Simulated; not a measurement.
`NC(O)SS`, charge 0, multiplicity 1.

Task: Give a relaxed structure at PBE0-D4/def2-TZVP. (Best estimate.)

Result: the program gave:
```xyz
10

N    -1.0852   -0.7517   -0.1862
C    -0.3911    0.4491   -0.4972
O     0.6877    0.1658   -1.3326
S     0.2680    1.4239    0.9319
S     1.2799   -0.0075    1.9616
H    -0.5258   -1.3169    0.4479
H    -1.9765   -0.5608    0.2526
H    -1.0914    1.1640   -0.9525
H     0.4039   -0.5716   -1.8854
H     2.4304    0.0059    1.2599
```
This is one stationary point; other conformers may exist.

Wall-clock times of runs on this molecule (10 atoms): PBE0-D4/def2-TZVP relaxation, 2.6 min; PBE0-D4/def2-TZVP vibrational analysis, 6.7 min. They ran on 4 threads (processor not recorded). The program was a development build.
